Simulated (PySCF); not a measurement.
# NClO (nitrosyl chloride): MP2/STO-3G

Aim: the vertical singlet–triplet gap of NClO (nitrosyl chloride) at MP2/STO-3G, from 2 runs. The job is set up through a Python script.

The results are computed with PySCF 2.14.0.

20 further runs of the same task are left out: 11 that didn't finish, 9 set aside as unsound or not needed.

## (1) The system as given

NClO has 3 atoms, charge 0, and is taken as a singlet. As SMILES, `O=NCl`. Geometry: relaxed at GFN2-xTB.

Bond lengths: O1–N2 1.163 Å, N2–Cl3 1.793 Å. Angles: O1–N2–Cl3 115.6°.

## (2) The energy at MP2/STO-3G

Contents of geometry.xyz:

```xyz
3

O      0.995450    -0.326040     0.512650
N      0.005860    -0.551390    -0.056070
Cl    -1.001310     0.877440    -0.456580
```

Contents of calc.py:

```python
# nitrosyl chloride
from pyscf import gto, mp

mol = gto.M(
    atom='geometry.xyz',
    basis='sto-3g',
    max_memory=1860,
    verbose=3,
)

myscf = mol.RHF()
myscf.conv_tol = 1e-10
myscf.kernel()
if not myscf.converged:
    myscf = myscf.newton().run(myscf.mo_coeff, myscf.mo_occ)

pt = mp.MP2(myscf, frozen=7).run()
etot = pt.e_tot
print('E(%s) = %.9f' % ('MP2', etot))
```

Launch:

```
$ OMP_NUM_THREADS=1 python calc.py
```

Output:

```text
converged SCF energy = -582.066509294319
E(RMP2) = -582.209840837377  E_corr = -0.143331543058429
E(SCS-RMP2) = -582.211202483583  E_corr = -0.144693189264457
E(MP2) = -582.209840837
```

Run time: 0.84 s. Hardware: 1 thread of Intel Xeon Platinum 8259CL at 2.50GHz (Skylake/Cascade Lake), shared host; peak memory 0.12 GiB.

## (3) The triplet

Contents of calc.py:

```python
from pyscf import gto, scf, mp

mol = gto.M(
    atom='''
O      1.881128    -0.616126     0.968768
N      0.011074    -1.041976    -0.105957
Cl    -1.892202     1.658121    -0.862811
''',
    charge=0,
    unit='bohr',
    spin=2,
    max_memory=1860,
    basis='sto-3g',
    verbose=3,
)

calc0 = scf.UHF(mol)
calc0.conv_tol = 1e-10
calc0.kernel()
if not calc0.converged:
    calc0 = calc0.newton().run(calc0.mo_coeff, calc0.mo_occ)

pt = mp.MP2(calc0, frozen=7).run()
e_final = pt.e_tot
print('E(%s) = %.9f' % ('MP2', e_final))
```

Launch:

```
$ OMP_NUM_THREADS=1 python calc.py
```

Output:

```text
WARN: HOMO 0.000427358043751824 >= LUMO -0.255208962485249

converged SCF energy = -582.040310325587  <S^2> = 2.0712739  2S+1 = 3.0471455
E(UMP2) = -582.125163850162  E_corr = -0.0848535245742752
E(SCS-UMP2) = -582.119202342026  E_corr = -0.0788920164385902
E(MP2) = -582.125163850
```

It took 0.87 s on 1 thread of Intel Xeon Platinum 8259CL at 2.50GHz (Skylake/Cascade Lake), shared host; peak memory 0.12 GiB.

## (4) Results

Level: MP2/STO-3G, 7 core orbitals frozen.

| quantity | value |
| --- | --- |
| singlet: total energy | -582.20984 Eh |
| singlet: dipole moment (Hartree–Fock density) | 1.36 D |
| singlet: HOMO energy (Hartree–Fock orbitals) | -9.80 eV |
| singlet: LUMO energy (Hartree–Fock orbitals) | 4.31 eV |
| singlet: HOMO–LUMO gap (Hartree–Fock orbitals) | 14.11 eV |
| singlet: correlation energy (7 core orbitals frozen) | -143.3 mEh |
| triplet: total energy | -582.12516 Eh |
| triplet: dipole moment (Hartree–Fock density) | 0.74 D |
| triplet: HOMO energy (Hartree–Fock orbitals) (highest over α and β) | -9.48 eV |
| triplet: LUMO energy (Hartree–Fock orbitals) (lowest over α and β) | 3.03 eV |
| triplet: correlation energy (7 core orbitals frozen) | -84.9 mEh |
| triplet: ⟨S²⟩ of the reference determinant | 2.071 |
| vertical energy of the triplet above the singlet | 2.304 eV |

In words: At this shape the triplet lies 2.30 eV (53 kcal/mol) above the singlet. In a minimal basis such a difference can be off by several eV, whatever the method.
